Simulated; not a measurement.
Breaking the Si1–O2 bond in SiO (multiplicity 1 held). Energies count from the point at 1.513 Å.


Restricted levels (R-, RO-) in cc, def2 and unpolarised 6-31G sets keep to the state of the molecule at rest. Unrestricted levels (U-) break spin symmetry where that is lower. Active spaces are followed from rest. Full CI gives the lowest state of the spin. Levels need not reach the same state.

Correlated levels freeze the cores.

Run with an electronic-structure code (Gaussian basis) for Hartree–Fock, density functionals and correlated methods. Values without a source in brackets are computed.

Energies in kcal/mol.

```json
[
 {"R (Å)": "1.211", "U-MP2/6-31G": "___", "R-SCS-MP2/6-31G": "166.6", "CASSCF(10,8)/6-31G": "164.3", "FIC-NEVPT4(SD) on CASSCF(10,8)/6-31G": "165.3", "FCI/6-31G": "165.5"},
 {"R (Å)": "1.362", "U-MP2/6-31G": "44.4", "R-SCS-MP2/6-31G": "43.5", "CASSCF(10,8)/6-31G": "42.2", "FIC-NEVPT4(SD) on CASSCF(10,8)/6-31G": "42.9", "FCI/6-31G": "43.0"},
 {"R (Å)": "1.513", "U-MP2/6-31G": "0.0", "R-SCS-MP2/6-31G": "0.0", "CASSCF(10,8)/6-31G": "0.0", "FIC-NEVPT4(SD) on CASSCF(10,8)/6-31G": "0.0", "FCI/6-31G": "0.0"},
 {"R (Å)": "1.664", "U-MP2/6-31G": "24.6", "R-SCS-MP2/6-31G": "-5.7", "CASSCF(10,8)/6-31G": "-4.0", "FIC-NEVPT4(SD) on CASSCF(10,8)/6-31G": "-5.3", "FCI/6-31G": "-5.3"},
 {"R (Å)": "1.816", "U-MP2/6-31G": "___", "R-SCS-MP2/6-31G": "6.1", "CASSCF(10,8)/6-31G": "9.3", "FIC-NEVPT4(SD) on CASSCF(10,8)/6-31G": "6.4", "FCI/6-31G": "6.5"},
 {"R (Å)": "2.043", "U-MP2/6-31G": "76.7", "R-SCS-MP2/6-31G": "42.6", "CASSCF(10,8)/6-31G": "40.1", "FIC-NEVPT4(SD) on CASSCF(10,8)/6-31G": "34.5", "FCI/6-31G": "34.8"},
 {"R (Å)": "2.270", "U-MP2/6-31G": "___", "R-SCS-MP2/6-31G": "115.7", "CASSCF(10,8)/6-31G": "70.5", "FIC-NEVPT4(SD) on CASSCF(10,8)/6-31G": "62.7", "FCI/6-31G": "63.3"},
 {"R (Å)": "2.648", "U-MP2/6-31G": "136.4", "R-SCS-MP2/6-31G": "182.1", "CASSCF(10,8)/6-31G": "106.6", "FIC-NEVPT4(SD) on CASSCF(10,8)/6-31G": "98.0", "FCI/6-31G": "98.8"},
 {"R (Å)": "3.026", "U-MP2/6-31G": "139.7", "R-SCS-MP2/6-31G": "207.9", "CASSCF(10,8)/6-31G": "124.3", "FIC-NEVPT4(SD) on CASSCF(10,8)/6-31G": "117.5", "FCI/6-31G": "118.4"},
 {"R (Å)": "3.480", "U-MP2/6-31G": "141.3", "R-SCS-MP2/6-31G": "222.3", "CASSCF(10,8)/6-31G": "132.0", "FIC-NEVPT4(SD) on CASSCF(10,8)/6-31G": "127.3", "FCI/6-31G": "128.3"},
 {"R (Å)": "4.086", "U-MP2/6-31G": "142.4", "R-SCS-MP2/6-31G": "229.8", "CASSCF(10,8)/6-31G": "132.6", "FIC-NEVPT4(SD) on CASSCF(10,8)/6-31G": "131.1", "FCI/6-31G": "132.2"},
 {"R (Å)": "4.842", "U-MP2/6-31G": "143.1", "R-SCS-MP2/6-31G": "232.3", "CASSCF(10,8)/6-31G": "133.1", "FIC-NEVPT4(SD) on CASSCF(10,8)/6-31G": "131.8", "FCI/6-31G": "133.5"},
 {"R (Å)": "6.053", "U-MP2/6-31G": "143.4", "R-SCS-MP2/6-31G": "233.0", "CASSCF(10,8)/6-31G": "133.3", "FIC-NEVPT4(SD) on CASSCF(10,8)/6-31G": "132.1", "FCI/6-31G": "133.8"}
]
```

**Question.** Complete the blanks.

**Answer.** 
- 1.816, U-MP2/6-31G: 50.4
- 1.211, U-MP2/6-31G: 168.2
- 2.270, U-MP2/6-31G: 108.9

Doubts at one or more of the structures used: a spin-contaminated determinant (U-MP2/6-31G); a restricted determinant that unrestricted orbitals would lower (R-SCS-MP2/6-31G).

The program is an electronic-structure code.
